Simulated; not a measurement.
Input file for C5H8, SMILES `C#CCCC`:

```yaml
crystal:
  periodic: [false, false, false]
  atoms:
    - {symbol: C, position_ang: [-1.817377, 2.126106, 1.130036]}
    - {symbol: C, position_ang: [-0.977637, 1.282081, 0.975131]}
    - {symbol: C, position_ang: [0.028679, 0.258037, 0.756440]}
    - {symbol: C, position_ang: [0.032203, -0.286278, -0.672324]}
    - {symbol: C, position_ang: [1.092409, -1.353525, -0.871558]}
    - {symbol: H, position_ang: [-2.559769, 2.874698, 1.273343]}
    - {symbol: H, position_ang: [-0.137479, -0.564136, 1.462051]}
    - {symbol: H, position_ang: [1.016298, 0.669366, 0.994937]}
    - {symbol: H, position_ang: [0.193778, 0.543635, -1.366068]}
    - {symbol: H, position_ang: [-0.959072, -0.688686, -0.899451]}
    - {symbol: H, position_ang: [1.084185, -1.733233, -1.895241]}
    - {symbol: H, position_ang: [2.093081, -0.960283, -0.671336]}
    - {symbol: H, position_ang: [0.931001, -2.202482, -0.201261]}
basis:
  gaussian: {orbitals: def2-TZVPP}
correlation: {method: ccsd_t}
output: {orbitals: {seedname: orbitals}}
```

```sh
$ dft run in.yaml --threads 4 --pin off --events-out ev --progress --plain --max-ram 10444MiB
```

Log, shortened:

```
Functional definition: HF
1557 factors; integrals over basis functions are off by at most 9.5e-4 eV
mean field evaluation 1: about -5275.2746 eV, gradient 3.6e1 eV
mean field evaluation 2: about -5275.5712 eV, gradient 3.6e1 eV
mean field evaluation 4: about -5279.2233 eV, gradient 3.8e0 eV
mean field evaluation 8: about -5279.2713 eV, gradient 3.0e-1 eV
mean field -5279.27164156 eV, -194.0096544083 hartree, gradient 1.2e-6 eV, S^2 0.000000; 0 other end points of the search recorded, 0 dependent functions left out
5 core orbitals not correlated: weight in the atoms' cores, before any rotation towards them, 1.000 or more for the frozen orbitals, at most 0.000 for the correlated occupied ones
reference -5279.27164156 eV, -194.0096544083 hartree; 14, 14 occupied and 248, 248 virtual orbitals, 1557 factors
second order -22.51014734 eV of doubles, -0.00000000 eV of singles
cycle   1  -22.95766767 eV  change   -4.5e-1 eV  update   1.0e-1
cycle   2  -23.54173105 eV  change   -5.8e-1 eV  update   3.0e-2
cycle   3  -23.65578368 eV  change   -1.1e-1 eV  update   1.3e-2
cycle   4  -23.65673342 eV  change   -9.5e-4 eV  update   3.6e-3
cycle   5  -23.65859362 eV  change   -1.9e-3 eV  update   1.3e-3
cycle   6  -23.65904528 eV  change   -4.5e-4 eV  update   3.7e-4
cycle   7  -23.65907787 eV  change   -3.3e-5 eV  update   1.0e-4
cycle   8  -23.65911304 eV  change   -3.5e-5 eV  update   3.1e-5
cycle   9  -23.65912118 eV  change   -8.1e-6 eV  update   9.3e-6
perturbative correction -1.04525692 eV, -0.0384124833 hartree
Total energy: -5303.97601965 eV, -194.9175235582 hartree
```

It took 2.9 min on 4 threads of an Arm Neoverse V1 on a shared host, with 7.1 GiB of host memory at the peak.

Correlation energy per correlated electron: -0.882 eV. T1 diagnostic: 0.0102.
